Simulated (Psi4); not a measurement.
# BHLYP/cc-pVDZ run of C3H5N (isocyanoethane), part 2 of 2

Psi4 1.11. Earlier steps stand in the parts before.

## (3) The doublet cation

The input, job.dat:

```
memory 2200 MB

molecule molecule1 {
  1 2
  C      1.232650     0.046730    -2.266050
  N      0.858980     0.253530    -1.182610
  C      0.382160     0.480090     0.131970
  C     -0.724640    -0.489270     0.504440
  H      1.227830     0.386240     0.818170
  H      0.029280     1.513070     0.189220
  H     -0.368360    -1.519080     0.457970
  H     -1.572560    -0.386940    -0.173920
  H     -1.065320    -0.284360     1.520790
  symmetry c1
}

set globals {
  reference            uks
  puream               true
  e_convergence        1e-09
  d_convergence        1e-08
  scf_type             pk
  dft_radial_points    99
  dft_spherical_points 590
  maxiter              100
}

energy('bhhlyp/cc-pVDZ')
```

The run is started by

```sh
$ psi4 -n 1 job.dat job.out
```

job.out:

```text
Psi4 1.11 release

   => Loading Basis Set <=

    Name: CC-PVDZ
    Role: ORBITAL
    Keyword: BASIS

         ---------------------------------------------------------
                                   SCF
                              UKS Reference
                        1 Threads,   2098 MiB Core
         ---------------------------------------------------------

  ==> Geometry <==

    Molecular point group: c1
    Full point group: C1

    Geometry (in Angstrom), charge = 1, multiplicity = 2:

       Center              X                  Y                   Z               Mass
    ------------   -----------------  -----------------  -----------------  -----------------
         C            0.852076842909    -0.020626533286    -1.661393571614    12.000000000000
         N            0.478406842909     0.186173466714    -0.577953571614    14.003074004430
         C            0.001586842909     0.412733466714     0.736626428386    12.000000000000
         C           -1.105213157091    -0.556626533286     1.109096428386    12.000000000000
         H            0.847256842909     0.318883466714     1.422826428386     1.007825032230
         H           -0.351293157091     1.445713466714     0.793876428386     1.007825032230
         H           -0.748933157091    -1.586436533286     1.062626428386     1.007825032230
         H           -1.953133157091    -0.454296533286     0.430736428386     1.007825032230
         H           -1.445893157091    -0.351716533286     2.125446428386     1.007825032230

  Running in c1 symmetry.

  Rotational constants: A =      0.94292  B =      0.17174  C =      0.15359 [cm^-1]
  Rotational constants: A =  28268.01195  B =   5148.54726  C =   4604.57192 [MHz]
  Nuclear repulsion =  105.715644660212362

  Charge       = 1
  Multiplicity = 2
  Electrons    = 29
  Nalpha       = 15
  Nbeta        = 14

  ==> Algorithm <==

  SCF Algorithm Type is PK.
  DIIS enabled.
  MOM disabled.
  Fractional occupation disabled.
  Guess Type is SAD.
  Energy threshold   = 1.00e-09
  Density threshold  = 1.00e-08
  Integral threshold = 1.00e-12

  ==> Primary Basis <==

  Basis Set: CC-PVDZ
    Blend: CC-PVDZ
    Number of shells: 39
    Number of basis functions: 81
    Number of Cartesian functions: 85
    Spherical Harmonics?: true
    Max angular momentum: 2

  ==> DFT Potential <==

   => LibXC <=

    Version 7.1.2

   => Composite Functional: BHANDHLYP <=

    BHandHLYP Hyb-GGA Exchange-Correlation Functional

    Defined through Gaussian implementation.

    Deriv               =              1
    GGA                 =           TRUE
    Meta                =          FALSE

    Exchange Hybrid     =           TRUE
    MP2 Hybrid          =          FALSE

   => Exchange Functionals <=

    0.5000         Becke 88

   => Exact (HF) Exchange <=

    0.5000               HF

   => Correlation Functionals <=

    1.0000   Lee, Yang & Parr

   => LibXC Density Thresholds  <==

    XC_HYB_GGA_XC_BHANDHLYP:  1.00E-15

   => Molecular Quadrature <=

    Radial Scheme          =       TREUTLER
    Pruning Scheme         =           NONE
    Nuclear Scheme         =       TREUTLER

    Blocking Scheme        =         OCTREE
    BS radius alpha        =              1
    Pruning alpha          =              1
    Radial Points          =             99
    Spherical Points       =            590
    Total Points           =         495043
    Total Blocks           =           3525
    Max Points             =            256
    Max Functions          =             81
    Weights Tolerance      =       1.00E-15

  ==> Integral Setup <==

  Using in-core PK algorithm.
   Calculation information:
      Number of atoms:                   9
      Number of AO shells:              39
      Number of primitives:            113
      Number of atomic orbitals:        85
      Number of basis functions:        81

      Integral cutoff                 1.00e-12
      Number of threads:                 1

  Performing in-core PK
  Using 11032362 doubles for integral storage.
  We computed 303217 shell quartets total.
  Whereas there are 304590 unique shell quartets.

  ==> DiskJK: Disk-Based J/K Matrices <==

    J tasked:                  Yes
    K tasked:                  Yes
    wK tasked:                  No
    Memory [MiB]:              473
    Schwarz Cutoff:          1E-12

  Cached 100.0% of DFT collocation blocks in 1.074 [GiB].

  Minimum eigenvalue in the overlap matrix is 4.7665526870E-03.
  Reciprocal condition number of the overlap matrix is 8.5981670120E-04.
    Using symmetric orthogonalization.

  ==> Pre-Iterations <==

  SCF Guess: Superposition of Atomic Densities via on-the-fly atomic UHF (no occupation information).

   -------------------------
    Irrep   Nso     Nmo
   -------------------------
     A         81      81
   -------------------------
    Total      81      81
   -------------------------

  ==> Iterations <==

                        Total Energy        Delta E     RMS |[F,P]|

   @UKS iter SAD:  -171.17991253357593   -1.71180e+02   0.00000e+00
   @UKS iter   1:  -171.35813665564592   -1.78224e-01   6.85545e-03 ADIIS/DIIS
   @UKS iter   2:  -170.70249041919283    6.55646e-01   1.43759e-02 ADIIS/DIIS
   @UKS iter   3:  -171.50428232628369   -8.01792e-01   2.18569e-03 ADIIS/DIIS
   @UKS iter   4:  -171.52340190815809   -1.91196e-02   7.79734e-04 ADIIS/DIIS
   @UKS iter   5:  -171.52601600608008   -2.61410e-03   4.24350e-04 ADIIS/DIIS
   @UKS iter   6:  -171.52685780366863   -8.41798e-04   1.32505e-04 ADIIS/DIIS
   @UKS iter   7:  -171.52712328570959   -2.65482e-04   8.37100e-05 DIIS
   @UKS iter   8:  -171.52732420710132   -2.00921e-04   5.30482e-05 DIIS
   @UKS iter   9:  -171.52742151146376   -9.73044e-05   1.89592e-05 DIIS
   @UKS iter  10:  -171.52742819456054   -6.68310e-06   5.44173e-06 DIIS
   @UKS iter  11:  -171.52742839397666   -1.99416e-07   1.21456e-06 DIIS
   @UKS iter  12:  -171.52742840839795   -1.44213e-08   3.78837e-07 DIIS
   @UKS iter  13:  -171.52742841025378   -1.85582e-09   1.40170e-07 DIIS
   @UKS iter  14:  -171.52742841060282   -3.49047e-10   5.61718e-08 DIIS
   @UKS iter  15:  -171.52742841070508   -1.02261e-10   3.28914e-08 DIIS
   @UKS iter  16:  -171.52742841075457   -4.94822e-11   2.21029e-08 DIIS
   @UKS iter  17:  -171.52742841078114   -2.65743e-11   1.64251e-08 DIIS
   @UKS iter  18:  -171.52742841078523   -4.09273e-12   5.26698e-09 DIIS
  Energy and wave function converged.

  ==> Post-Iterations <==

   Electrons on quadrature grid:
      Nalpha   =   14.9999988207 ; deviation = -1.179e-06
      Nbeta    =   13.9999988157 ; deviation = -1.184e-06
      Ntotal   =   28.9999976364 ; deviation = -2.364e-06

   @Spin Contamination Metric:   5.288221941E-02
   @S^2 Expected:                7.500000000E-01
   @S^2 Observed:                8.028822194E-01
   @S   Expected:                5.000000000E-01
   @S   Observed:                5.000000000E-01

    Orbital Energies [Eh]
    ---------------------

    Alpha Occupied:

       1A    -15.185304     2A    -11.044216     3A    -10.879553
       4A    -10.783142     5A     -1.395898     6A     -1.158733
       7A     -0.990814     8A     -0.861044     9A     -0.813855
      10A     -0.796325    11A     -0.759602    12A     -0.696092
      13A     -0.651613    14A     -0.639692    15A     -0.616757

    Alpha Virtual:

      16A     -0.235920    17A     -0.235059    18A     -0.077075
      19A     -0.022811    20A     -0.021304    21A      0.009915
      22A      0.019293    23A      0.028056    24A      0.066823
      25A      0.112902    26A      0.228839    27A      0.234142
      28A      0.238735    29A      0.295607    30A      0.298722
      31A      0.316382    32A      0.376781    33A      0.439335
      34A      0.461689    35A      0.497863    36A      0.527891
      37A      0.554493    38A      0.555227    39A      0.594839
      40A      0.663808    41A      0.692537    42A      0.704560
      43A      0.839613    44A      0.840509    45A      0.857629
      46A      0.875665    47A      0.877050    48A      1.063450
      49A      1.087956    50A      1.106971    51A      1.194305
      52A      1.207412    53A      1.316227    54A      1.328919
      55A      1.335252    56A      1.434789    57A      1.470756
      58A      1.530696    59A      1.531339    60A      1.556603
      61A      1.557455    62A      1.594127    63A      1.616026
      64A      1.658255    65A      1.708490    66A      1.800105
      67A      1.816301    68A      1.844021    69A      1.848532
      70A      1.956529    71A      2.063890    72A      2.112286
      73A      2.164073    74A      2.286824    75A      2.357484
      76A      2.365054    77A      2.455570    78A      2.471307
      79A      2.601300    80A      2.628581    81A      3.029817

    Beta Occupied:

       1A    -15.190154     2A    -11.011675     3A    -10.878962
       4A    -10.783434     5A     -1.391987     6A     -1.148317
       7A     -0.987811     8A     -0.848895     9A     -0.802554
      10A     -0.763651    11A     -0.690112    12A     -0.647343
      13A     -0.638069    14A     -0.615035

    Beta Virtual:

      15A     -0.446666    16A     -0.199065    17A     -0.198628
      18A     -0.077081    19A     -0.022910    20A     -0.020627
      21A      0.010147    22A      0.019729    23A      0.027677
      24A      0.069352    25A      0.121661    26A      0.236336
      27A      0.244349    28A      0.250400    29A      0.299632
      30A      0.306145    31A      0.378378    32A      0.401098
      33A      0.441907    34A      0.462773    35A      0.498009
      36A      0.529679    37A      0.554315    38A      0.555411
      39A      0.597282    40A      0.685115    41A      0.688433
      42A      0.698812    43A      0.845780    44A      0.849612
      45A      0.863252    46A      0.910400    47A      0.911654
      48A      1.079053    49A      1.087682    50A      1.114544
      51A      1.211371    52A      1.220646    53A      1.320488
      54A      1.335561    55A      1.346116    56A      1.435295
      57A      1.472680    58A      1.529889    59A      1.531719
      60A      1.557993    61A      1.560107    62A      1.594785
      63A      1.616284    64A      1.652337    65A      1.700888
      66A      1.797169    67A      1.819442    68A      1.848444
      69A      1.882515    70A      1.955581    71A      2.062456
      72A      2.111972    73A      2.164078    74A      2.287732
      75A      2.358919    76A      2.365112    77A      2.455737
      78A      2.470526    79A      2.603132    80A      2.629995
      81A      3.034000

    Final Occupation by Irrep:
              A
    DOCC [    14 ]
    SOCC [     1 ]
    NA   [    15 ]
    NB   [    14 ]

  @UKS Final Energy:  -171.52742841078523

   => Energetics <=

    Nuclear Repulsion Energy =            105.7156446602123623
    One-Electron Energy =                -431.6287091876816930
    Two-Electron Energy =                 167.1484225373139907
    DFT Exchange-Correlation Energy =     -12.7627864206299115
    Empirical Dispersion Energy =           0.0000000000000000
    VV10 Nonlocal Energy =                  0.0000000000000000
    Total Energy =                       -171.5274284107852338

  UHF NO Occupations:
  HONO-2 :   13  A 1.9869271
  HONO-1 :   14  A 1.9868529
  HONO-0 :   15  A 1.0000000
  LUNO+0 :   16  A 0.0131471
  LUNO+1 :   17  A 0.0130729
  LUNO+2 :   18  A 0.0002471
  LUNO+3 :   19  A 0.0000884

Computation Completed

Properties will be evaluated at   0.000000,   0.000000,   0.000000 [a0]

Properties computed using the SCF density matrix

 Multipole Moments:

 ------------------------------------------------------------------------------------
     Multipole            Electronic (a.u.)      Nuclear  (a.u.)        Total (a.u.)
 ------------------------------------------------------------------------------------

 L = 1.  Multiply by 2.5417464519 to convert [e a0] to [Debye]
 Dipole X            :          3.9827002           -3.4250241            0.5576761
 Dipole Y            :          0.7647798           -0.5891335            0.1756463
 Dipole Z            :         -6.2207788            5.4722932           -0.7484856
 Magnitude           :                                                    0.9497815

 ------------------------------------------------------------------------------------

	total time  =         47 seconds =       0.78 minutes

    Psi4 run time: 0:00:47.69
```

It took 50 s on 1 thread of AMD EPYC 7R43 (Zen 3), shared host; peak memory 1.4 GiB.

## (4) Results

The summary covers parts 1 to 2.

At BHLYP/cc-pVDZ:

| quantity | value |
| --- | --- |
| singlet C3H5N: total energy | -171.93442 Eh |
| singlet C3H5N: dipole moment | 3.79 D |
| singlet C3H5N: HOMO energy | -9.93 eV |
| singlet C3H5N: LUMO energy | 2.04 eV |
| singlet C3H5N: HOMO–LUMO gap | 11.97 eV |
| doublet cation: total energy | -171.52743 Eh |
| doublet cation: HOMO energy (highest over α and β) | -16.74 eV |
| doublet cation: LUMO energy (lowest over α and β) | -12.15 eV |
| doublet cation: ⟨S²⟩ | 0.803 |
| vertical ionisation energy (to the doublet cation) | 11.075 eV |

**Reading.** Removing an electron at fixed nuclei costs 11.07 eV (1069 kJ/mol). −ε(HOMO) before ionisation, 9.93 eV, is 1.15 eV below this ionisation energy.
